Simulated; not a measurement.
A first try at a ranking of conformers of C5H10O, SMILES C=C(CC)OC, using the program through its Python package.

The script, `c5h10o_conformers.py`:
```python
'''Conformer energies of C5H10O.'''

from dataclasses import dataclass

import dft
from rdkit import Chem
from rdkit.Chem import AllChem


@dataclass
class Settings:
    basis: str = 'def2-SVP'
    xc: str = 'pbe0'


cfg = Settings()

rd = Chem.AddHs(Chem.MolFromSmiles('C=C(CC)OC'))
ids = list(AllChem.EmbedMultipleConfs(rd, numConfs=20, randomSeed=55, pruneRmsThresh=0.4))
field = [energy for _, energy in AllChem.MMFFOptimizeMoleculeConfs(rd)]
distinct = {round(e, 2): i for i, e in zip(ids, field)}
chosen = sorted(distinct.items())[:3]
found = []
for force_field, index in chosen:
    system = dft.Crystal.molecule()
    for atom, xyz in zip(rd.GetAtoms(), rd.GetConformer(index).GetPositions()):
        system = system.atom(atom.GetSymbol(), xyz.round(5).tolist())
    job = (
        system.calculation()
        .basis(gaussian=cfg.basis)
        .functional(cfg.xc)
    )
    found.append(job.report['free_energy_ev'])
print('conformer   MMFF (kcal/mol)   this level (kcal/mol)')
for (force_field, index), e in zip(chosen, found):
    print(f'{index:9d} {force_field - chosen[0][0]:17.2f} {23.060548 * (e - min(found)):17.3f}')
```

`python c5h10o_conformers.py` gives:
```text
Traceback (most recent call last):
  File "c5h10o_conformers.py", line 33, in <module>
    found.append(job.report['free_energy_ev'])
                 ^^^^^^^^^^
AttributeError: 'Calculation' object has no attribute 'report'
```

Why does it end like this?

The fault: the calculation is never run. The change:

```diff
--- before
+++ after
@@ -32,3 +32,3 @@
     )
-    found.append(job.report['free_energy_ev'])
+    found.append(job.run().report['free_energy_ev'])
 print('conformer   MMFF (kcal/mol)   this level (kcal/mol)')
```

After the fix:

```console
$ python c5h10o_conformers.py
conformer   MMFF (kcal/mol)   this level (kcal/mol)
        3              0.00             0.000
        4              1.33             0.043
        2              2.72             5.622
```

The conformers keep their force-field geometries. Wall time of the script: 16 s on 1 thread of Arm Neoverse V1, with other jobs on the host, peak memory 0.38 GiB.
